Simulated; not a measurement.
# C5HN: harmonic frequencies at the relaxed geometry

At which frequencies does C5HN vibrate? Wanted for C5HN: harmonic frequencies at the relaxed geometry.

Program: the Python package of the program. Level of theory: PBE/def2-SVP. These are calculated values, not measurements.

**1. The structure**

Bond lengths: C1–C2 1.200 Å, C2–C3 1.540 Å, C3–C4 1.200 Å, C4–C5 1.540 Å, C5–N6 1.160 Å, C1–H7 1.065 Å. Angles: C1–C2–C3 180.0°, C2–C1–H7 180.0°, C2–C3–C4 180.0°, C3–C4–C5 180.0°, C4–C5–N6 180.0°.

The script holds or builds the structure itself.

**2. The code**

freq_c5hn.py reads:

```python
'''Harmonic frequencies of C5HN at its relaxed geometry.'''

import dft
import numpy as np

GEOMETRY = '''
C    -2.67290    0.41330    0.01860
C    -1.48700    0.22990    0.01030
C     0.03460   -0.00530   -0.00020
C     1.22040   -0.18870   -0.00850
C     2.74200   -0.42390   -0.01900
N     3.88850   -0.60120   -0.02700
H    -3.72560    0.57600    0.02590
'''

c5hn = dft.Crystal.molecule()
for line in GEOMETRY.strip().splitlines():
    symbol, *xyz = line.split()
    c5hn = c5hn.atom(symbol, [float(v) for v in xyz])

model = (
    c5hn.calculation()
    .basis(gaussian='def2-SVP')  # the orbital basis, by name
    .functional('PBE')
)
symbols = [site.symbol for site in c5hn.cartesian_sites]
start = np.array([site.position_ang for site in c5hn.cartesian_sites], dtype=float)
r = model.relax(force_tolerance=0.003).run().report
end = np.array(r['positions_ang'])

print('final positions (A) and the move of each atom')
for symbol, xyz, old in zip(symbols, end, start):
    print(f'{symbol:2s} {xyz[0]:10.5f} {xyz[1]:10.5f} {xyz[2]:10.5f}   {np.linalg.norm(xyz - old):7.4f}')

# same settings at the minimum
minimum = dft.Crystal.molecule()
for symbol, place in zip(symbols, end):
    minimum = minimum.atom(symbol, place.tolist())
vibrating = (
    minimum.calculation()
    .basis(gaussian='def2-SVP')
    .functional('PBE')
    .phonons(temperatures=(298.15, 498.15, 100))
)
vib = vibrating.run().report['vibrations']
sums = vib['harmonic_sums']
modes = [m['omega_inv_cm'] for m in sums['modes_at_gamma'] if m['rigid_motion'] == 'no']
for number, w in enumerate(modes, start=1):
    print(f'mode {number:2d} {w:9.1f} 1/cm {w / 8065.544 * 1000:8.2f} meV')
print('imaginary modes:', sum(w < 0 for w in modes), ' zero-point energy:', round(sums['zero_point_energy_ev'], 4), 'eV')
print('T (K)   F_vib (eV)   S_vib (meV/K)   C_vib (meV/K)')
for row in zip(sums['temperatures_k'], sums['vibrational_free_energy_ev'], vib['entropy_ev_per_k'], vib['heat_capacity_ev_per_k']):
    print(f'{row[0]:6.1f} {row[1]:11.4f} {1000 * row[2]:13.4f} {1000 * row[3]:15.4f}')
```

**3. Running it**

On the command line:

```bash
$ python freq_c5hn.py
```

Output:

```text
final positions (A) and the move of each atom
C    -2.56215    0.39616    0.01782    0.1121
C    -1.34436    0.20786    0.00935    0.1443
C    -0.00125    0.00021    0.00003    0.0363
C     1.22423   -0.18928   -0.00851    0.0039
C     2.57357   -0.39788   -0.01786    0.1704
N     3.74147   -0.57845   -0.02597    0.1488
H    -3.63151    0.56147    0.02523    0.0952
mode  1     113.5 1/cm    14.08 meV
mode  2     113.5 1/cm    14.08 meV
mode  3     275.7 1/cm    34.18 meV
mode  4     275.7 1/cm    34.18 meV
mode  5     499.1 1/cm    61.89 meV
mode  6     499.1 1/cm    61.89 meV
mode  7     579.0 1/cm    71.78 meV
mode  8     579.0 1/cm    71.78 meV
mode  9     628.1 1/cm    77.87 meV
mode 10     639.0 1/cm    79.23 meV
mode 11     639.0 1/cm    79.23 meV
mode 12    1209.1 1/cm   149.91 meV
mode 13    2071.1 1/cm   256.78 meV
mode 14    2215.5 1/cm   274.69 meV
mode 15    2274.3 1/cm   281.98 meV
mode 16    3399.3 1/cm   421.46 meV
imaginary modes: 0  zero-point energy: 0.9925 eV
T (K)   F_vib (eV)   S_vib (meV/K)   C_vib (meV/K)
 298.1      0.9205        0.5659          0.6531
 398.1      0.8533        0.7735          0.7794
 498.1      0.7666        0.9581          0.8671
```

It took 59 s on 1 thread of Arm Neoverse V2, shared host; peak memory 0.19 GiB.

Lines on the test bed's own set-up are left out of the output.

**4. The runs side by side**

The 2 runs, in the order started:

```
run  kind of run  energy from run 2 (eV)  SCF cycles in all  CPU time (s)
  1   relaxation                  0.0000                 72            11
  2      phonons                  0.0000                325            47
```

**5. Path of the relaxation of run 1**

Step by step:

```csv
step,energy from step 1 (eV),largest force component (eV/Å)
1,0.0000,7.9070
2,-1.0492,2.9086
3,-1.1502,0.8908
4,-1.1777,0.3956
5,-1.1792,0.0103
6,-1.1792,0.0004
```

Step 1 is the start.

Before: Bond lengths: C1–C2 1.200 Å, C2–C3 1.540 Å, C3–C4 1.200 Å, C4–C5 1.540 Å, C5–N6 1.160 Å, C1–H7 1.065 Å. Angles: C1–C2–C3 180.0°, C2–C1–H7 180.0°, C2–C3–C4 180.0°, C3–C4–C5 180.0°, C4–C5–N6 180.0°.

After: Bond lengths: C1–C2 1.232 Å, C2–C3 1.359 Å, C3–C4 1.240 Å, C4–C5 1.365 Å, C5–N6 1.182 Å, C1–H7 1.082 Å. Angles: C1–C2–C3 180.0°, C2–C1–H7 180.0°, C2–C3–C4 180.0°, C3–C4–C5 180.0°, C4–C5–N6 180.0°.

**6. Vibrations**

Frequencies (cm⁻¹; negative: imaginary): 114, 114, 276, 276, 499, 499, 579, 579, 628, 639, 639, 1209, 2071, 2215, 2274, 3399.

**7. Summary of results**

```
                             quantity        value
                        runs compared            2
     moves of the relaxation of run 1            5
               energy gained in run 1     1.179 eV
last largest force component of run 1  0.0004 eV/Å
                    highest frequency    3399 cm⁻¹
                      imaginary modes            0
                    zero-point energy     0.992 eV
```

In words: In CPU time, run 2 (phonons) cost about 4.3 times as much as run 1 (relaxation). Run 1: After 5 moves the largest shift is 0.170 Å, of atom 5 (C). All frequencies are real, so the geometry is a minimum. The values are harmonic; measured fundamentals also hold anharmonic shifts, mostly downward for stretches. The frequencies are harmonic and unscaled, in a modest basis. 
